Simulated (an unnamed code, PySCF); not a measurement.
Gas-phase enthalpy of formation at 298 K, by the atomisation route, of C1=CCC1 (SMILES; C4H6, cyclobutene). Each molecule is optimised on its own at B3LYP-D3(BJ)/def2-TZVP (unnamed code), one conformer each, not searched for the lowest. Correlated levels leave the core frozen unless marked. Open shells are spin-unrestricted. No spin-orbit coupling. Non-relativistic. Basis-set limits of correlation are two-point, X^-3; Hartree-Fock from the larger set. [CCSD(T)-MP2]/basis is that difference in the basis named. Thermal terms are rigid-rotor harmonic-oscillator values from B3LYP-D3(BJ) frequencies (PySCF) at 298.15 K and 1 atm. 1 Eh = 627.5095 kcal/mol.

| species | count | E, RI-MP2/CBS(cc-pVTZ,cc-pVQZ)+[CCSD(T)-MP2]/cc-pVTZ (unnamed code) (Eh) | E, PBE/def2-TZVPD (unnamed code) (Eh) | measured ΔHf at 0 K (kcal/mol) | H(298) - H(0) of the element (kcal/mol) |
|---|---|---|---|---|---|
| C1=CCC1 | 1 | -155.75737 | -155.81286 | - | - |
| C atom | 4 | -37.79136 | -37.79605 | 169.98 | 0.25 |
| H atom | 6 | -0.49995 | -0.49962 | 51.63 | 1.01 |

Molecule: zero-point energy 54.14, H(298) - H(0) 2.99 kcal/mol. The route leaves out scalar relativity and anharmonic zero-point terms, the atoms' spin-orbit terms, and in the frozen-core level the core correlation. Atomic data: G2/97 table in ASE.

### Question
Work out De, D0 and ΔHf at 0 and 298 K at both levels, and their errors against the measured value.

### Answer

The atoms' values sum to 989.70 (0 K) and 7.06 (thermal), in kcal/mol.
- RI-MP2/CBS(cc-pVTZ,cc-pVQZ)+[CCSD(T)-MP2]/cc-pVTZ: De = 999.14; D0 = 999.14 - 54.14 = 945.00; ΔHf(0 K) = 989.70 - 945.00 = 44.70; ΔHf(298 K) = 44.70 + 2.99 - 7.06 = 40.63; error +3.1.
- PBE/def2-TZVPD: De = 1023.43; D0 = 1023.43 - 54.14 = 969.29; ΔHf(0 K) = 989.70 - 969.29 = 20.41; ΔHf(298 K) = 20.41 + 2.99 - 7.06 = 16.34; error -21.2.
Measured: 37.5 kcal/mol (Active Thermochemical Tables 1.112 (ions: stationary electron), as tabulated in the package chemicals).
